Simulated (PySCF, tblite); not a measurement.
# N₂H₄: bond homolysis

What do calculations give for the bond homolysis of N₂H₄ (`NN`)?

Programs: tblite 0.8.0 and PySCF 2.14.0, with routines of our own; each step states its level. All values are computed. Atoms count from 0.

### Step 1. The starting structure

6 atoms, charge 0, multiplicity 1; geometry from: start built from the parent or by distance geometry.

### Step 2. Geometry optimisation with GFN2-xTB

The job: settings as JSON, then the geometry in Å.

```
{"job": {"kind": "relax", "xc": "GFN2-xTB", "basis": "xTB"}, "charge": 0, "multiplicity": 1}
N     -0.681500    -0.097600     0.322600
N      0.674800     0.068300     0.303300
H     -1.092300     0.796300    -0.025600
H     -1.014900    -0.847700    -0.315000
H      1.169900    -0.786200    -0.033800
H      0.950300     0.870800    -0.294700
```

Launch:

```bash
> OMP_NUM_THREADS=1 python redox_run.py task.json out
```

One launch serves the whole session: the jobs run in the order shown.

Log:

```text
step      E/eV     max force
  0    -212.33731    3.496
  1    -212.48056    0.725
  2    -212.49207    0.383
  3    -212.50122    0.318
  4    -212.51170    0.400
  5    -212.51894    0.329
  6    -212.52406    0.255
  7    -212.52988    0.299
  8    -212.54152    0.445
  9    -212.55874    0.608
 10    -212.57179    0.521
 11    -212.59693    0.485
 12    -212.61648    0.551
 13    -212.63978    0.858
 14    -212.65812    0.690
 15    -212.67731    0.561
 16    -212.69779    0.553
 17    -212.70980    0.378
 18    -212.71697    0.233
 19    -212.71866    0.229
 20    -212.71977    0.165
 21    -212.72075    0.085
 22    -212.72146    0.065
 23    -212.72178    0.054
 24    -212.72204    0.056
 25    -212.72226    0.045
 26    -212.72235    0.018
 27    -212.72237    0.010
 28    -212.72238    0.007
```

Relaxation path:

| step | energy from step 0 (eV) | largest force (eV/Å) |
| --- | --- | --- |
| 0 | 0.0000 | 3.4955 |
| 1 | -0.1432 | 0.7250 |
| 2 | -0.1548 | 0.3830 |
| 3 | -0.1639 | 0.3178 |
| 4 | -0.1744 | 0.3997 |
| 5 | -0.1816 | 0.3287 |
| 6 | -0.1867 | 0.2545 |
| 7 | -0.1926 | 0.2988 |
| 8 | -0.2042 | 0.4448 |
| 9 | -0.2214 | 0.6081 |
| 10 | -0.2345 | 0.5212 |
| 11 | -0.2596 | 0.4851 |
| 12 | -0.2792 | 0.5512 |
| 13 | -0.3025 | 0.8577 |
| 14 | -0.3208 | 0.6902 |
| 15 | -0.3400 | 0.5614 |
| 16 | -0.3605 | 0.5527 |
| 17 | -0.3725 | 0.3782 |
| 18 | -0.3797 | 0.2330 |
| 19 | -0.3813 | 0.2286 |
| 20 | -0.3825 | 0.1655 |
| 21 | -0.3834 | 0.0847 |
| 22 | -0.3842 | 0.0652 |
| 23 | -0.3845 | 0.0543 |
| 24 | -0.3847 | 0.0565 |
| 25 | -0.3850 | 0.0453 |
| 26 | -0.3850 | 0.0183 |
| 27 | -0.3851 | 0.0097 |
| 28 | -0.3851 | 0.0066 |

Close pairs (by a distance rule), those that changed most:

| bond | before (Å) | after (Å) | change (Å) |
| --- | --- | --- | --- |
| N0–N1 | 1.367 | 1.425 | +0.059 |
| N1–H4 | 1.044 | 1.016 | -0.028 |
| N0–H2 | 1.044 | 1.016 | -0.028 |
| N0–H3 | 1.039 | 1.022 | -0.018 |
| N1–H5 | 1.038 | 1.022 | -0.016 |

The next job starts from the end point, and lists it.

### Step 3. Harmonic vibrations with GFN2-xTB

The job: settings as JSON, then the geometry in Å.

```
{"job": {"kind": "ir", "xc": "GFN2-xTB", "basis": "xTB"}, "charge": 0, "multiplicity": 1}
N     -0.691215    -0.183292     0.219755
N      0.688077     0.175741     0.241768
H     -1.232672     0.656477     0.403105
H     -0.989831    -0.565888    -0.679376
H      1.224808    -0.670721     0.407006
H      1.007078     0.591663    -0.635407
```

Log:

```text
mode    cm-1     km/mol
  1     356.0     45.78
  2     911.5    104.80
  3     994.6    136.18
  4    1144.7      2.36
  5    1205.7     19.43
  6    1263.0     13.76
  7    1551.7     14.36
  8    1571.0     18.22
  9    3253.2     64.87
 10    3268.9     14.95
 11    3375.1      4.92
 12    3382.5      9.54
ZPE 133.252  H(298)-E 144.485  G(298)-E 75.436 kJ/mol  S 231.59 J/(mol K)
```

Which atoms move in the most intense modes:

| cm⁻¹ | km/mol | atoms |
| --- | --- | --- |
| 356 | 45.8 | H4 26 %, H2 26 %, H3 22 %, H5 22 % |
| 912 | 104.8 | N1 21 %, N0 21 %, H5 20 %, H3 19 % |
| 995 | 136.2 | H2 35 %, H4 35 % |
| 1206 | 19.4 | H3 25 %, H5 24 %, H2 15 %, H4 15 % |
| 1552 | 14.4 | H5 29 %, H3 27 %, H4 19 %, H2 17 % |
| 1571 | 18.2 | H2 30 %, H4 28 %, H3 19 %, H5 18 % |
| 3253 | 64.9 | H5 51 %, H3 43 % |
| 3269 | 14.9 | H3 50 %, H5 42 % |

### Step 4. Optimising the geometry at PBE0-D3(BJ)/def2-SVP

The job, as its differences from that of step 3:

```diff
@@ -1,2 +1,2 @@
-{"job": {"kind": "ir", "xc": "GFN2-xTB", "basis": "xTB"}, "charge": 0, "multiplicity": 1}
+{"job": {"xc": "PBE0", "basis": "def2-SVP", "d3": "d3bj", "grid": 1, "kind": "geom"}, "charge": 0, "multiplicity": 1}
 N     -0.691215    -0.183292     0.219755
```

Log:

```text
step   0  E = -111.65064568  max force = 0.014042
step   1  E = -111.64862004  max force = 0.022534
step   2  E = -111.65018238  max force = 0.010280
step   3  E = -111.65100629  max force = 0.004075
step   4  E = -111.65116637  max force = 0.001577
step   5  E = -111.65122208  max force = 0.001284
step   6  E = -111.65123724  max force = 0.000598
step   7  E = -111.65124050  max force = 0.000201
optimisation converged
```

It took 3 s on 1 thread of Arm Neoverse V2, shared host.

Along the way: (the energy doesn't fall at every step)

| step | energy from step 0 (eV) | largest force component (eV/Å) |
| --- | --- | --- |
| 0 | 0.0000 | 0.7221 |
| 1 | 0.0551 | 1.1587 |
| 2 | 0.0126 | 0.5286 |
| 3 | -0.0098 | 0.2095 |
| 4 | -0.0142 | 0.0811 |
| 5 | -0.0157 | 0.0660 |
| 6 | -0.0161 | 0.0308 |
| 7 | -0.0162 | 0.0103 |

Distances of close pairs at the start and the end, largest changes first:

| bond | before (Å) | after (Å) | change (Å) |
| --- | --- | --- | --- |
| N0–N1 | 1.425 | 1.402 | -0.023 |
| N1–H4 | 1.016 | 1.017 | +0.001 |
| N0–H2 | 1.016 | 1.017 | +0.001 |
| N1–H5 | 1.022 | 1.021 | -0.001 |
| N0–H3 | 1.022 | 1.021 | -0.001 |

The next job starts from the end point, and lists it.

| at the end point | value |
| --- | --- |
| point group (found at 0.08 Å tolerance) | C2 |
| rotational constants (GHz, main isotopes) | 146.1, 24.996, 24.950 |
| dipole moment (D) | 2.02 |

### Step 5. Harmonic vibrations (N2H4): PBE0-D3(BJ)/def2-SVP

The job: settings as JSON, then the geometry in Å.

```
{"job": {"xc": "PBE0", "basis": "def2-SVP", "d3": "d3bj", "grid": 2, "kind": "hessian"}, "charge": 0, "multiplicity": 1}
N      0.541370    -0.427655     0.247175
N     -0.539531     0.462981     0.177760
H      0.203706    -1.334289     0.560684
H      1.010997    -0.568330    -0.648480
H     -0.202234     1.407059     0.348773
H     -1.008263     0.464329    -0.729341
```

Log:

```text
coarse grid: 4608 points
cycle   1  E = -111.6223302730  dE =  8.033e-02  |g| = 3.181e-01  |ddm| = 2.219e+00
cycle   2  E = -111.6225420141  dE = -2.117e-04  |g| = 3.263e-01  |ddm| = 5.315e-01
cycle   3  E = -111.6455902590  dE = -2.305e-02  |g| = 3.892e-02  |ddm| = 2.720e-01
cycle   4  E = -111.6458917216  dE = -3.015e-04  |g| = 3.499e-03  |ddm| = 3.340e-02
cycle   5  E = -111.6458943985  dE = -2.677e-06  |g| = 5.156e-04  |ddm| = 3.832e-03
final grid: 43472 points
cycle   6  E = -111.6512414216  dE = -8.079e-06  |g| = 6.303e-03  |ddm| = 1.125e-02
cycle   7  E = -111.6512377553  dE =  3.666e-06  |g| = 7.575e-03  |ddm| = 1.065e-02
cycle   8  E = -111.6512502278  dE = -1.247e-05  |g| = 1.608e-04  |ddm| = 5.775e-03
cycle   9  E = -111.6512502328  dE = -5.039e-09  |g| = 1.938e-05  |ddm| = 1.555e-04
cycle  10  E = -111.6512502329  dE = -1.194e-10  |g| = 6.222e-06  |ddm| = 3.626e-05
cycle  11  E = -111.6512502329  dE = -7.134e-12  |g| = 2.298e-06  |ddm| = 5.605e-06
converged SCF energy = -111.6512502329

mode    cm-1
  1     484.7
  2     785.8
  3     943.7
  4    1178.7
  5    1305.4
  6    1336.2
  7    1668.8
  8    1681.6
  9    3482.5
 10    3489.3
 11    3595.6
 12    3600.9
ZPE 140.880  H(298)-E 151.866  G(298)-E 83.352 kJ/mol  S 229.80 J/(mol K)
```

It took 7.3 s on 1 thread of Arm Neoverse V2, shared host; peak memory 0.63 GiB.

Zero-point energy 140.88 kJ/mol (xTB gave 133.25).

### Step 6. Single point (N2H4): M06-2X/def2-TZVP

Geometry: PBE0-D3(BJ)/def2-SVP.

The job: settings as JSON, then the geometry in Å.

```
{"job": {"kind": "sp", "xc": "M06-2X", "basis": "def2-TZVP", "grid": 3}, "charge": 0, "multiplicity": 1}
N      0.541370    -0.427655     0.247175
N     -0.539531     0.462981     0.177760
H      0.203706    -1.334289     0.560684
H      1.010997    -0.568330    -0.648480
H     -0.202234     1.407059     0.348773
H     -1.008263     0.464329    -0.729341
```

Log:

```text
coarse grid: 20128 points
cycle   1  E = -111.8416015235  dE =  9.987e-02  |g| = 2.729e-01  |ddm| = 1.561e+00
cycle   2  E = -111.8517504977  dE = -1.015e-02  |g| = 1.904e-01  |ddm| = 4.008e-01
cycle   3  E = -111.8586863795  dE = -6.936e-03  |g| = 4.696e-02  |ddm| = 1.472e-01
cycle   4  E = -111.8591087508  dE = -4.224e-04  |g| = 6.119e-03  |ddm| = 2.881e-02
cycle   5  E = -111.8591191148  dE = -1.036e-05  |g| = 1.141e-03  |ddm| = 6.954e-03
cycle   6  E = -111.8591195929  dE = -4.781e-07  |g| = 2.215e-04  |ddm| = 1.656e-03
final grid: 67040 points
cycle   7  E = -111.8593217904  dE = -2.395e-06  |g| = 7.876e-04  |ddm| = 5.069e-03
cycle   8  E = -111.8593218325  dE = -4.214e-08  |g| = 7.320e-04  |ddm| = 1.183e-03
cycle   9  E = -111.8593219365  dE = -1.039e-07  |g| = 6.808e-05  |ddm| = 4.110e-04
cycle  10  E = -111.8593219381  dE = -1.586e-09  |g| = 1.877e-05  |ddm| = 1.321e-04
converged SCF energy = -111.8593219381
```

Wall time 2.5 s (1 thread of Arm Neoverse V2, shared host).

Orbitals, density, ELF and potential are computed afterwards from the orbital file.

Frontier orbitals at M06-2X/def2-TZVP, with the share of their density that lies nearest to each atom:

| orbital | energy (eV) | lies on |
| --- | --- | --- |
| HOMO | -8.66 | N0, N1 about 36 % each; H2, H4 about 8 % each |
| LUMO | 1.58 | H3, H5 about 30 % each; H2, H4 about 14 % each |

ELF in a plane through or near 2 of the atoms.

Ten even steps from '0' (0.00) to '9' (1.00):
```
0000000000000000000000000000
0000000000000000000000000000
0000000000000000000000000000
0000000000000000110000000000
0000000000000002443100000000
0000001343200015776420000000
0000014787520137988631000000
0000037899841358998631000000
0000047999973568788520000000
0000026899974566466410000000
0000003578764446787520000000
0000000235553236999730000000
0000000012321016999962000000
0000000012210005999973000000
0000000001100003799851000000
0000000000000000244200000000
0000000000000000000000000000
0000000000000000000000000000
0000000000000000000000000000
0000000000000000000000000000
```
The map spans 7.7 Å across and 6.6 Å up, centred on the molecule. Atoms in the plane (x, y in Å): H2 (-1.3, 0.5), H5 (1.0, -0.7).

On the surface of density 0.002 e/bohr³ the electrostatic potential runs from -1.74 V near N0 to 1.51 V near H3.

### Step 7. Single point (NH2 radical): M06-2X/def2-TZVP

Geometry: PBE0-D3(BJ)/def2-SVP.

The job: settings as JSON, then the geometry in Å.

```
{"job": {"kind": "sp", "xc": "M06-2X", "basis": "def2-TZVP", "grid": 3}, "charge": 0, "multiplicity": 2}
N      0.556013    -0.402643     0.256227
H      0.203147    -1.339457     0.515348
H      1.022232    -0.602658    -0.644833
```

Log:

```text
coarse grid: 10064 points
cycle   1  E = -55.8596379665  dE = -1.926e-01  |g| = 1.289e-01  |ddm| = 7.324e-01
cycle   2  E = -55.8677578081  dE = -8.120e-03  |g| = 4.282e-02  |ddm| = 1.251e-01
cycle   3  E = -55.8685631655  dE = -8.054e-04  |g| = 1.753e-02  |ddm| = 3.233e-02
cycle   4  E = -55.8687099448  dE = -1.468e-04  |g| = 6.534e-03  |ddm| = 1.408e-02
cycle   5  E = -55.8687448237  dE = -3.488e-05  |g| = 1.472e-03  |ddm| = 6.805e-03
cycle   6  E = -55.8687478927  dE = -3.069e-06  |g| = 2.977e-04  |ddm| = 2.558e-03
final grid: 33520 points
cycle   7  E = -55.8689121576  dE = -1.386e-06  |g| = 2.928e-04  |ddm| = 1.337e-03
cycle   8  E = -55.8689122442  dE = -8.662e-08  |g| = 1.074e-04  |ddm| = 3.407e-04
cycle   9  E = -55.8689122670  dE = -2.278e-08  |g| = 5.591e-05  |ddm| = 1.846e-04
cycle  10  E = -55.8689122748  dE = -7.797e-09  |g| = 3.808e-05  |ddm| = 1.013e-04
converged SCF energy = -55.8689122748
```

Run time: 0.77 s. Hardware: 1 thread of Arm Neoverse V2, shared host.

### Step 8. Relaxing the molecule with GFN2-xTB

This step treats N2H3 radical, labelled `[NH]N` (the label fixes atoms and charge, not where charge and spin sit).

The job: settings as JSON, then the geometry in Å.

```
{"job": {"kind": "relax", "xc": "GFN2-xTB", "basis": "xTB"}, "charge": 0, "multiplicity": 2}
N      0.557600    -0.433800     0.241900
N     -0.550300     0.471600     0.154700
H      1.028400    -0.575900    -0.645300
H     -0.204700     1.421700     0.328200
H     -1.011500     0.460500    -0.718000
```

Log:

```text
step      E/eV     max force
  0    -196.79811    3.361
  1    -196.98228    1.242
  2    -197.04167    1.102
  3    -197.17796    1.568
  4    -197.30485    1.718
  5    -197.40698    1.504
  6    -197.46397    0.958
  7    -197.50420    0.892
  8    -197.52415    0.444
  9    -197.52829    0.233
 10    -197.53099    0.183
 11    -197.53433    0.193
 12    -197.53613    0.179
 13    -197.53782    0.162
 14    -197.54005    0.288
 15    -197.54287    0.409
 16    -197.54563    0.299
 17    -197.54782    0.109
 18    -197.54825    0.103
 19    -197.54873    0.090
 20    -197.54904    0.061
 21    -197.54923    0.034
 22    -197.54928    0.031
 23    -197.54932    0.027
 24    -197.54935    0.021
 25    -197.54937    0.009
```

Along the way:

| step | energy from step 0 (eV) | largest force (eV/Å) |
| --- | --- | --- |
| 0 | 0.0000 | 3.3608 |
| 1 | -0.1842 | 1.2423 |
| 2 | -0.2436 | 1.1024 |
| 3 | -0.3799 | 1.5679 |
| 4 | -0.5067 | 1.7176 |
| 5 | -0.6089 | 1.5039 |
| 6 | -0.6659 | 0.9577 |
| 7 | -0.7061 | 0.8923 |
| 8 | -0.7260 | 0.4440 |
| 9 | -0.7302 | 0.2330 |
| 10 | -0.7329 | 0.1834 |
| 11 | -0.7362 | 0.1929 |
| 12 | -0.7380 | 0.1790 |
| 13 | -0.7397 | 0.1618 |
| 14 | -0.7419 | 0.2877 |
| 15 | -0.7448 | 0.4086 |
| 16 | -0.7475 | 0.2985 |
| 17 | -0.7497 | 0.1089 |
| 18 | -0.7501 | 0.1033 |
| 19 | -0.7506 | 0.0898 |
| 20 | -0.7509 | 0.0614 |
| 21 | -0.7511 | 0.0336 |
| 22 | -0.7512 | 0.0306 |
| 23 | -0.7512 | 0.0275 |
| 24 | -0.7512 | 0.0207 |
| 25 | -0.7513 | 0.0091 |

Distances of close pairs at the start and the end, largest changes first:

| bond | before (Å) | after (Å) | change (Å) |
| --- | --- | --- | --- |
| N0–N1 | 1.433 | 1.335 | -0.099 |
| N1–H4 | 0.987 | 1.017 | +0.030 |
| N1–H3 | 1.026 | 1.011 | -0.015 |
| N0–H2 | 1.014 | 1.020 | +0.005 |

The final coordinates are the input of the step that follows.

### Step 9. Harmonic vibrations with GFN2-xTB

The job: settings as JSON, then the geometry in Å.

```
{"job": {"kind": "ir", "xc": "GFN2-xTB", "basis": "xTB"}, "charge": 0, "multiplicity": 2}
N      0.777251    -0.126707     0.119685
N     -0.397083     0.502877     0.040324
H      0.810377    -0.884556    -0.561627
H     -0.417351     1.361002     0.573794
H     -0.953610     0.491473    -0.810660
```

Log:

```text
mode    cm-1     km/mol
  1     548.7     65.67
  2     646.3    196.47
  3    1037.7     31.19
  4    1338.0      4.20
  5    1370.3     25.14
  6    1469.7      5.62
  7    3265.3     23.49
  8    3317.4     29.79
  9    3423.7      0.58
ZPE 98.196  H(298)-E 109.115  G(298)-E 38.209 kJ/mol  S 237.82 J/(mol K)
```

Which atoms move in the most intense modes:

| cm⁻¹ | km/mol | atoms |
| --- | --- | --- |
| 549 | 65.7 | H4 53 %, H2 17 %, N1 16 % |
| 646 | 196.5 | H3 48 %, H2 42 % |
| 1038 | 31.2 | H3 35 %, H4 30 %, H2 27 % |
| 1338 | 4.2 | N0 51 %, N1 39 % |
| 1370 | 25.1 | H2 59 %, H4 13 %, N1 12 %, N0 11 % |
| 1470 | 5.6 | H3 48 %, H4 37 %, N1 11 % |
| 3265 | 23.5 | H4 89 % |
| 3317 | 29.8 | H2 89 % |

(Part 1 of 3 ends here.)
